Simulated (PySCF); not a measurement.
**One molecule, many inputs**

Molecule: `InChI=1S/C3H2ClF/c4-3(5)1-2-3/h1-2H`; geometry GFN2-xTB.

Geometry:
| atom | x (Å) | y (Å) | z (Å) |
| --- | --- | --- | --- |
| F1 | 1.181 | -0.710 | 1.202 |
| C2 | 0.613 | -0.170 | 0.082 |
| Cl3 | 1.855 | 0.001 | -1.164 |
| C4 | -0.521 | 0.759 | 0.203 |
| C5 | -0.796 | -0.447 | -0.239 |
| H6 | -0.833 | 1.737 | 0.476 |
| H7 | -1.496 | -1.166 | -0.586 |

All runs: PySCF 2.14, non-relativistic, gas phase unless a solvent (IEF-PCM) is named; grid level 2, GIAOs and SCF threshold 1e-9 unless changed. The yardstick, PBE0/pcSseg-1, gives these isotropic shieldings σ (ppm, equivalent atoms averaged): F1 269.7, C4/C5 46.4, C2 96.2, Cl3 666.0, H6/H7 23.58.

(1) What do these inputs give? (1) solvent cyclohexane; B97-2/Sadlej pVTZ; conv 1e-11; (2) X3LYP/STO-3G; grid level 1; guess atom; (3) BLYP/pcSseg-1; conv 1e-06; damp 0.1

(2) Comment on the technical settings and failures.

Answers

(1) 
```
run    outcome  functions  wall time     F1  C4/C5     C2    Cl3  H6/H7
  1  converged        146       15 s  277.3   64.4  103.4  680.4  23.72
  2  converged         31        2 s  354.9  120.3  160.6  943.8  25.68
  3  converged        102       18 s  247.6   38.4   80.0  616.4  23.79
```

Times are on 1 thread of an Intel Xeon Platinum 8259CL, shared host.

(2) 
- Run 2: The functional and orbital basis differ from the yardstick's, which in itself moves the values. Grid level 1 is coarse; it adds numerical noise and can break the equality of equivalent atoms. The starting guess changes the path of the SCF (9 cycles), not the solution, provided the same state is reached. With 31 functions the basis is far too small for magnetic properties.
- Run 3: The functional differs from the yardstick's, which in itself moves the values. A loose SCF threshold (1e-06) leaves errors in the orbitals that response properties inherit. The damping changes the path of the SCF (18 cycles), not the solution, provided the same state is reached.

Run 2 was set up unsoundly or failed; its numbers aren't to be quoted as properties of the molecule.
